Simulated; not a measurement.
Species: NO2, charge 0, multiplicity 2. It need not be the lowest isomer of its formula. 
Coordinates optimised at B3LYP-D3(BJ)/def2-TZVP:
```
N
O 1 1.1906
O 1 1.1906 2 134.41
```
Charge 0, spin multiplicity 2.

Basis-set convergence of Hartree-Fock and CCSD(T) correlation energies (hartree) with the program. Correlated levels leave the core frozen unless marked. UHF or UKS for open shells. No spin-orbit coupling. Non-relativistic.

| basis | functions | E(HF) | E(corr, CCSD(T)) |
|---|---|---|---|
| cc-pVDZ | 42 | -204.04908 | -0.55459 |
| cc-pVTZ | 90 | -204.11090 | -0.68914 |
| cc-pVQZ | 165 | -204.12679 | -0.73573 |

Extrapolating the two largest sets (X = 3 and 4) as X^-3: E(corr) = (64·(-0.73573) - 27·(-0.68914))/37 = -0.7697 Eh, an estimate of the basis-set limit. The largest set recovers 95.6 % of it, the smallest 72.0 %.
